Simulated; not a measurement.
We consider anti-La2O3-type Mg3Sb2, described by PBE0 (PAW).

Numerical settings: plane-wave cutoff 460 eV, 6×6×4 k mesh (along the axes of the cell as run), Fermi–Dirac smearing 0.01 eV, scalar-relativistic PAW data made under PBE.

Cell (relaxed at this level):

```cif
data_Mg3Sb2
_chemical_formula_sum 'Mg3 Sb2'
_space_group_name_H-M_alt 'P 1'
_space_group_IT_number 1
_cell_length_a 4.56665
_cell_length_b 4.56665
_cell_length_c 7.21059
_cell_angle_alpha 90.000
_cell_angle_beta 90.000
_cell_angle_gamma 120.000
loop_
_space_group_symop_operation_xyz
  'x, y, z'
loop_
_atom_site_label
_atom_site_type_symbol
_atom_site_fract_x
_atom_site_fract_y
_atom_site_fract_z
_atom_site_occupancy
Mg1 Mg 0.00000 0.00000 0.00000 1
Mg2 Mg 0.33333 0.66667 0.63387 1
Mg3 Mg 0.66667 0.33333 0.36613 1
Sb1 Sb 0.33333 0.66667 0.22750 1
Sb2 Sb 0.66667 0.33333 0.77250 1
```

Question: Estimate the band gap and smallest direct gap on the k points sampled that the calculation returns.

Answer: 
* **band gap**: 1.16 eV
* **smallest direct gap on the k points sampled**: 2.35 eV

Spin–orbit coupling is not included; with these elements it can move the gap by several tenths of an eV or more.

The computed numbers hold no vibrational or temperature effects.

Computing time: about 60 core-minutes (a rough figure).
